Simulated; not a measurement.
An input meant for H2Al(BH4) (AlBH6) (charge 0, singlet; scaled by 0.96; with a point charge).

```yaml
crystal:
  periodic: [false, false, false]
  atoms:
    - {symbol: Al, position_ang: [-1.872539, -1.104216, -1.024592]}
    - {symbol: H, position_ang: [0.162010, 1.992248, -1.074225]}
    - {symbol: B, position_ang: [1.688009, 0.996050, 0.924319]}
    - {symbol: H, position_ang: [0.778768, -1.475961, 1.537855]}
    - {symbol: H, position_ang: [-1.227723, -2.993028, -3.684794]}
    - {symbol: H, position_ang: [-4.839439, -0.574559, 0.380580]}
    - {symbol: H, position_ang: [1.295385, 2.451409, 2.948979]}
    - {symbol: H, position_ang: [4.015509, 0.708056, -0.008142]}
basis:
  gaussian: {orbitals: "6-31++G**", final_grid: {core_spheres: 5, valence_spheres: 4, degree: 11}, point_charges: [{charge: 1.00, position_ang: [6.707, 0.394, 0.247]}]}
hamiltonian: {xc: {name: SPW92}}
scf: {lower_state_search: light}
output: {forces: true}
```

```sh
$ dft run in.yaml --threads 4 --pin off --events-out ev --progress --plain --max-ram 3916MiB
```

Output, abridged:

```
Functional definition: SPW92
786 factors; their error is unknown
mean field evaluation 1: about -7283.5063 eV, gradient 3.1e1 eV
mean field evaluation 2: about -7065.2068 eV, gradient 1.0e2 eV
mean field evaluation 4: about -7144.4952 eV, gradient 1.3e2 eV
mean field evaluation 8: about -7309.0369 eV, gradient 5.4e0 eV
mean field evaluation 16: about -7309.3596 eV, gradient 3.9e-2 eV
mean field evaluation 32: about -7309.3794 eV, gradient 2.2e-5 eV
mean field evaluation 64: about -7285.5396 eV, gradient 3.2e1 eV
mean field evaluation 96: about -7308.6520 eV, gradient 7.8e0 eV
mean field evaluation 128: about -7309.8802 eV, gradient 1.8e0 eV
mean field evaluation 160: about -7306.7187 eV, gradient 1.9e1 eV
mean field evaluation 192: about -7309.1859 eV, gradient 8.0e0 eV
mean field -7309.99001211 eV, -268.6371780559 hartree, gradient 8.5e-6 eV, S^2 0.000000; 14 other end points of the search recorded, 0 dependent functions left out
reference -7309.99009179 eV, -268.6371809839 hartree; 12, 12 occupied and 66, 66 virtual orbitals, 786 factors
Total energy: -7309.99009179 eV, -268.6371809839 hartree
Atom 0 at    -1.872539    -1.104216    -1.024592 Å, force    -0.061603    -0.033217    -0.028739 eV/Å
Atom 1 at     0.162010     1.992248    -1.074225 Å, force     0.593182    -0.680998     0.901990 eV/Å
Atom 2 at     1.688009     0.996050     0.924319 Å, force    -0.250715     0.022476     0.003757 eV/Å
Atom 3 at     0.778768    -1.475961     1.537855 Å, force     0.259316     1.134454    -0.478303 eV/Å
Atom 4 at    -1.227723    -2.993028    -3.684794 Å, force    -0.109111     0.411630     0.573020 eV/Å
Atom 5 at    -4.839439    -0.574559     0.380580 Å, force     0.648007    -0.095396    -0.280825 eV/Å
Atom 6 at     1.295385     2.451409     2.948979 Å, force     0.298293    -0.919708    -1.282084 eV/Å
Atom 7 at     4.015509     0.708056    -0.008142 Å, force    -0.650347     0.059643     0.686089 eV/Å
Dipole moment:    -2.700089    -0.690596    -0.388926 e Å
```

**Question.** Something in this input is off. What?

**Answer.** The geometry is stretched to more than twice its size. The calculation finished and met its thresholds. The result belongs to that input, not to the species as meant.

The run behind this (8 atoms in its input) took 1.1 s (wall time) on 4 threads of AMD EPYC 9R45. The host was shared, so the time is rough. The program was a development build.
